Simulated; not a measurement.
Input:

Input:
```yaml
crystal:
  periodic: [false, false, false]
  atoms:
    - {symbol: N, position_ang: [-0.00019178, 0.02806202, -0.31964963]}
    - {symbol: O, position_ang: [1.09765687, -0.02347822, 0.13820486]}
    - {symbol: O, position_ang: [-1.09748907, -0.00107604, 0.14148857]}
basis:
  gaussian:
    orbitals: def2-TZVPD
hamiltonian:
  xc: {name: B2GP-PLYP}
magnetization: {spin_polarized: true, initial_magnetization: 1}
correlation: {electrons: outside_noble_gas}
```

What final total energy does it print?

-205.00068 Eh (B2GP-PLYP/def2-TZVPD). The basis has 117 functions.

It need not be the lowest isomer of its formula.
